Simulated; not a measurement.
## Errors in the atomisation enthalpy at 298 K

8 molecules with oxygen; the atomisation enthalpy at 298 K in kJ/mol, computed less measured. Shapes, held fixed at every level: PBE0-D4/def2-TZVP. Flexible molecules stand in one conformer, not always the lowest. Thermal terms are harmonic and unscaled (PBE0-D4/def2-TZVP); the spin-orbit lowering of the free atoms is taken from their spectra. Programs: an electronic-structure code. Measured values: Active Thermochemical Tables, CRC Handbook of Chemistry and Physics, NIST-JANAF tables.

Levels: A = PBE-D4/def2-TZVPP; B = PBE0-D4/def2-TZVPP; C = MP2/def2-SVP.

```csv
molecule,from tabulated heats,A,B,C
N2O (nitrous oxide),1112,+168,+22,-29
SO2 (sulfur dioxide),1072,+81,-31,-160
CH3O (hydroxymethyl radical),1636,+50,+5,-85
C2H4O (acetaldehyde),2720,+77,+7,-86
C2H4O (oxirane),2608,+82,+15,-98
C4H6O2 (vinyl acetate),4988,+178,+36,-134
C3H8O2 (SMILES OCCCO),4801,+96,-4,-203
C4H8O (ethyl vinyl ether),5002,+122,+27,-176
```

Sum up the errors.


| level | kind | mean error | mean absolute error | worst case |
| --- | --- | --- | --- | --- |
| PBE-D4/def2-TZVPP | GGA | +106.8 | 106.8 | C4H6O2 |
| PBE0-D4/def2-TZVPP | global hybrid | +9.6 | 18.4 | C4H6O2 |
| MP2/def2-SVP | perturbation theory | -121.4 | 121.4 | C3H8O2 |

On this set PBE0-D4/def2-TZVPP has the smallest mean absolute error and MP2/def2-SVP the largest. PBE-D4/def2-TZVPP is too high in 8 of 8; PBE0-D4/def2-TZVPP is too high in 6 of 8; MP2/def2-SVP is too low in 8 of 8. Heats of the atoms come from ATcT where it has them. The levels differ in basis as well as in method. Correlated wave functions converge slowly with the basis. Open shells run unrestricted. The set is small.

Time and hardware: 32 timed runs behind this (inputs of 3 to 13 atoms) took 0.4 s to 3.3 min of wall time each (median 2.7 s), on 2 to 4 threads of AMD EPYC 7R13 or Arm Neoverse V1 (where recorded). For example: PBE-D4/def2-TZVPP single point (8 runs), 0.5 to 2.8 s each; PBE0-D4/def2-TZVPP single point (8 runs), 0.45 to 4.1 s each; PBE0-D4/def2-TZVP vibrational analysis (8 runs), 4.9 s to 3.3 min each. The times give a sense of scale, and aren't a controlled comparison. Some hosts were shared, so the times are rough. The program was a development build.
